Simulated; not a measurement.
# CH4OSi (SMILES CO[SiH]): B3LYP/6-31G(d) (Cartesian functions)

What is the vertical electron affinity of CH4OSi at B3LYP/6-31G* (Cartesian functions)? 

The results are computed with an electronic-structure code.

57 further runs of the same task are left out: 57 set aside as unsound or not needed. Runs told in other sessions of the task aren't counted.

## Step 1: The structure to begin with

CH4OSi has 7 atoms, charge 0, and is taken as a singlet. SMILES: `CO[SiH]`. The coordinates come from a PBE0-D4/def2-TZVP relaxation. This is one conformer, not always the lowest.

Bond lengths: C1–O2 1.410 Å, O2–Si3 1.639 Å, C1–H4 1.092 Å, C1–H5 1.095 Å, C1–H6 1.092 Å, Si3–H7 1.552 Å. Angles: C1–O2–Si3 130.6°, O2–C1–H4 109.2°, O2–C1–H5 110.9°, O2–C1–H6 109.2°, O2–Si3–H7 97.1°, H4–C1–H5 109.5°, H4–C1–H6 108.5°, H5–C1–H6 109.5°.

## Step 2: The energy at B3LYP/6-31G(d) (Cartesian functions)

Input file job.yaml:

```yaml
crystal:
  periodic: [false, false, false]
  atoms:
    - {symbol: C, position_ang: [-0.512400, 0.485500, -0.338500]}
    - {symbol: O, position_ang: [-0.443200, -0.446500, 0.717600]}
    - {symbol: Si, position_ang: [0.796900, -1.387300, 1.229900]}
    - {symbol: H, position_ang: [-1.296400, 0.180800, -1.035500]}
    - {symbol: H, position_ang: [0.443800, 0.547500, -0.868700]}
    - {symbol: H, position_ang: [-0.769300, 1.467500, 0.065400]}
    - {symbol: H, position_ang: [1.841700, -0.915600, 0.184100]}
basis:
  gaussian: {orbitals: "6-31G*"}
hamiltonian: {xc: {name: B3LYP}}
accuracy: high
output: {orbitals: {seedname: orbitals}}
```

Run with:

```
$ dft run job.yaml --threads 1 --pin off --max-ram 3480MiB --events-out events.jsonl --progress --plain --runs-dir runs
```

Output:

```text
Warning: RAYON_NUM_THREADS=1 ignored (pool sized by the plan → 1); use --threads N
Functional definition: B3LYP
  name "B3LYP"
  parameter a0 = 0.2
  parameter ax = 0.72
  parameter ac = 0.81
  exchange = (1 - a0 - ax)*slater_x + ax*b88_x + a0*exact_x
  correlation = (1 - ac)*vwn_rpa_c + ac*lyp_c
1235 factors; integrals over basis functions are off by at most 3.6e-9 eV
mean field evaluation 1: about -11021.7236 eV, gradient 4.7e1 eV
mean field evaluation 2: about -11002.0476 eV, gradient 1.1e2 eV
mean field evaluation 4: about -11026.0865 eV, gradient 5.0e0 eV
mean field evaluation 8: about -11026.1353 eV, gradient 2.8e-2 eV
mean field evaluation 16: about -11026.1353 eV, gradient 6.0e-7 eV
mean field -11026.13530500 eV, -405.2029986759 hartree, gradient 1.0e-7 eV, S^2 0.000000; 0 other end points of the search recorded, 0 dependent functions left out
reference -11026.13533719 eV, -405.2029998588 hartree; 16, 16 occupied and 41, 41 virtual orbitals, 1235 factors
Total energy: -11026.13533719 eV, -405.2029998588 hartree
```

Run time: 3.3 s. Hardware: 1 thread of Arm Neoverse V2, shared host; peak memory 0.15 GiB.

## Step 3: The doublet anion

Input file input.yaml:

```yaml
crystal:
  periodic: [false, false, false]
  atoms:
    - symbol: C
      position_ang: [-0.512400, 0.485500, -0.338500]
    - symbol: O
      position_ang: [-0.443200, -0.446500, 0.717600]
    - symbol: Si
      position_ang: [0.796900, -1.387300, 1.229900]
    - symbol: H
      position_ang: [-1.296400, 0.180800, -1.035500]
    - symbol: H
      position_ang: [0.443800, 0.547500, -0.868700]
    - symbol: H
      position_ang: [-0.769300, 1.467500, 0.065400]
    - symbol: H
      position_ang: [1.841700, -0.915600, 0.184100]
basis:
  gaussian:
    orbitals: "6-31G*"
total_charge: -1
magnetization:
  spin_polarized: true
  initial_magnetization: 1
hamiltonian:
  xc: {name: B3LYP}
accuracy: high
output: {orbitals: {seedname: orbitals}}
```

Run with:

```
$ dft run input.yaml --threads 1 --pin off --max-ram 3480MiB --events-out events.jsonl --progress --plain --runs-dir runs
```

Output:

```text
Warning: RAYON_NUM_THREADS=1 ignored (pool sized by the plan → 1); use --threads N
[... 7 set-up lines as earlier in the session ...]
1236 factors; integrals over basis functions are off by at most 3.6e-9 eV
mean field evaluation 1: about -11024.8281 eV, gradient 1.1e1 eV
mean field evaluation 2: about -11025.2344 eV, gradient 9.9e0 eV
mean field evaluation 4: about -11025.7021 eV, gradient 9.0e-1 eV
mean field evaluation 8: about -11025.8112 eV, gradient 1.3e-1 eV
mean field evaluation 16: about -11025.8113 eV, gradient 1.2e-4 eV
mean field -11025.81132243 eV, -405.1910925361 hartree, gradient 4.2e-8 eV, S^2 0.753523; 0 other end points of the search recorded, 0 dependent functions left out
reference -11025.81135718 eV, -405.1910938129 hartree; 17, 16 occupied and 40, 41 virtual orbitals, 1236 factors
Total energy: -11025.81135718 eV, -405.1910938129 hartree
```

Wall time 6.9 s (1 thread of Arm Neoverse V2, shared host); peak memory 0.22 GiB.

## Step 4: What came out

At B3LYP/6-31G* (Cartesian functions):

| quantity | value |
| --- | --- |
| singlet CH4OSi: total energy | -405.20300 Eh |
| singlet CH4OSi: HOMO energy | -6.21 eV |
| singlet CH4OSi: LUMO energy | -1.96 eV |
| singlet CH4OSi: HOMO–LUMO gap | 4.25 eV |
| doublet anion: total energy | -405.19109 Eh |
| doublet anion: HOMO energy (highest over α and β) | 2.64 eV |
| doublet anion: LUMO energy (lowest over α and β) | 5.07 eV |
| doublet anion: ⟨S²⟩ | 0.754 |
| vertical electron affinity (to the doublet anion) | -0.324 eV |

**Reading.** The anion lies 0.32 eV (7.5 kcal/mol) above the neutral: the electron isn't bound at this level, and such a value depends on the basis. Without diffuse functions anions come out too high. The HOMO (doublet anion) lies at positive energy, 2.64 eV, from the functional's self-interaction, a short basis or an electron that isn't bound; only total energies against the neutral tell.
